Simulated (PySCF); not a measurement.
Broadened absorption spectrum of maleimide

Species: maleimide, C₄H₃NO₂.
Atom-mapped SMILES: `[O:1]=[C:2]1[CH:3]=[CH:4][C:5](=[O:6])[NH:7]1` (hydrogens: H8 on C3; H9 on C4; H10 on N7)

Method: TDDFT CAM-B3LYP/aug-cc-pVTZ, vertical, gas phase, core orbitals frozen in the response in PySCF. Isolated species at its PBE0-D3(BJ)/def2-TZVP geometry, gas phase.

Computed states:

| state | E (eV) | f |
| --- | --- | --- |
| S1 | 3.86 | 0.0000 |
| S2 | 4.64 | 0.0000 |
| S3 | 4.88 | 0.0023 |
| S4 | 6.09 | 0.397 |
| S5 | 7.29 | 0.025 |
| S6 | 7.62 | 0.0004 |
| S7 | 7.64 | 0.0000 |
| S8 | 7.71 | 0.0037 |
| S9 | 7.84 | 0.052 |
| S10 | 7.94 | 0.0080 |

Each state is given a Gaussian of 0.25 eV full width at half maximum, with ε(max) = 2.175×10⁸ f / Δν̃ (Δν̃ the width in cm⁻¹). The width is an assumption, not a result. The curve ends short of the highest state used, and states not computed would add to its high-energy end.

Q: Give the broadened spectrum and its maxima.

A: 
```tsv
E (eV)	ε (L mol⁻¹ cm⁻¹)
3.48	0
3.65	0
3.82	0
3.99	0
4.15	0
4.32	0
4.49	1
4.66	31
4.82	211
4.99	139
5.16	7
5.33	0
5.50	0
5.66	13
5.83	2310
6.00	30742
6.17	31492
6.33	3096
6.50	22
6.67	0
6.84	0
7.01	73
7.17	1336
7.34	2434
```

Maxima: 254 nm (4.88 eV), ε about 240, made up of S3 (100%); 204 nm (6.09 eV), ε about 43000, made up of S4 (100%); 170 nm (7.29 eV), ε about 2700, made up of S5 (100%) (ε in L mol⁻¹ cm⁻¹; maxima over ε = 5, shares over 10%).

Q: What would ε be at 6.09 eV, the highest of these maxima, with half the width (0.125 eV)?

A: About 85600 L mol⁻¹ cm⁻¹ against 42900, a factor of about 2.00; a lone state at its own centre would give exactly 2.

Q: On this curve, what absorbance would a 10⁻⁴ mol/L sample give at 254 nm over a 1 cm path?

A: 254 nm is 4.881 eV, where ε is about 240 L mol⁻¹ cm⁻¹, so A = ε c l ≈ 0.024 (Beer–Lambert, with the gas-phase spectrum and the assumed width).

Q: Coming from long wavelengths, where does ε first pass 100 L mol⁻¹ cm⁻¹?

A: At about 262 nm (4.74 eV), 0.88 eV above S1.

Cost: the TDDFT CAM-B3LYP/aug-cc-pVTZ run behind this (10 atoms in its input) took 32 s of wall time on 2 threads of Intel Xeon 6975P-C, with a peak memory of 1.9 GiB. The host was shared, so the time is rough.
